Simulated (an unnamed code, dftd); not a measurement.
Reaction: CH3NO (SMILES NC=O) → CH2NO (SMILES [NH]C=O, doublet) + H (doublet) (the H-N bond breaks)
Each species at its own B3LYP-D3(BJ)/def2-TZVP minimum (unnamed code), one conformer.

Wanted: bond dissociation energy (enthalpy at 298 K, B3LYP-D3(BJ) rigid-rotor harmonic-oscillator terms), in kcal/mol. UHF or UKS for unpaired electrons; spin-orbit terms are left out. Correlated methods leave the cores frozen. Rows without X2C or -DK are non-relativistic. CBS(X,Y): correlation extrapolated as X^-3, Hartree-Fock from the larger set. A bracket is a step between two methods taken in the basis named. The functionals are non-relativistic, so their misses hold any scalar relativity. Double hybrids freeze cores in their MP2 part. '+ core + X2C': CCSD(T) terms for core correlation (cc-pwCVTZ) and scalar relativity (cc-pVTZ-DK). For partners of very few electrons the exact lower level stands in for a higher one.

```json
[
 {"level": "HF/cc-pVDZ", "program": "unnamed code", "bond dissociation energy (kcal/mol)": "82.5", "difference against the last row": "-32.9"},
 {"level": "PBE/def2-TZVPD", "program": "unnamed code", "bond dissociation energy (kcal/mol)": "111.7", "difference against the last row": "-3.7"},
 {"level": "PBE0-D4/def2-TZVPD", "program": "unnamed code + dftd4", "bond dissociation energy (kcal/mol)": "111.7", "difference against the last row": "-3.7"},
 {"level": "r2SCANh-D4/def2-TZVPD", "program": "unnamed code + dftd4", "bond dissociation energy (kcal/mol)": "110.2", "difference against the last row": "-5.2"},
 {"level": "r2SCANh/def2-TZVPD", "program": "unnamed code", "bond dissociation energy (kcal/mol)": "110.1", "difference against the last row": "-5.3"},
 {"level": "CAM-B3LYP-D4/def2-TZVPD", "program": "unnamed code + dftd4", "bond dissociation energy (kcal/mol)": "113.9", "difference against the last row": "-1.5"},
 {"level": "CAM-B3LYP/def2-TZVPD", "program": "unnamed code", "bond dissociation energy (kcal/mol)": "113.7", "difference against the last row": "-1.7"},
 {"level": "wB97M-V/def2-TZVPD", "program": "unnamed code", "bond dissociation energy (kcal/mol)": "114.5", "difference against the last row": "-0.9"},
 {"level": "B2GP-PLYP-D4/def2-TZVPD", "program": "unnamed code + dftd4", "bond dissociation energy (kcal/mol)": "113.1", "difference against the last row": "-2.3"},
 {"level": "MP2/CBS(cc-pVTZ,cc-pVQZ)", "program": "unnamed code", "bond dissociation energy (kcal/mol)": "118.9", "difference against the last row": "3.5"},
 {"level": "CCSD(T)/cc-pVDZ", "program": "unnamed code", "bond dissociation energy (kcal/mol)": "106.2", "difference against the last row": "-9.2"},
 {"level": "CCSDT(Q)/cc-pVDZ", "program": "unnamed code", "bond dissociation energy (kcal/mol)": "106.0", "difference against the last row": "-9.4"},
 {"level": "CCSD(T)/CBS(cc-pVTZ,cc-pVQZ) + [CCSDT(Q) - CCSD(T)]/cc-pVDZ + core + X2C", "program": "unnamed code", "bond dissociation energy (kcal/mol)": "115.4", "difference against the last row": "0.0"}
]
```
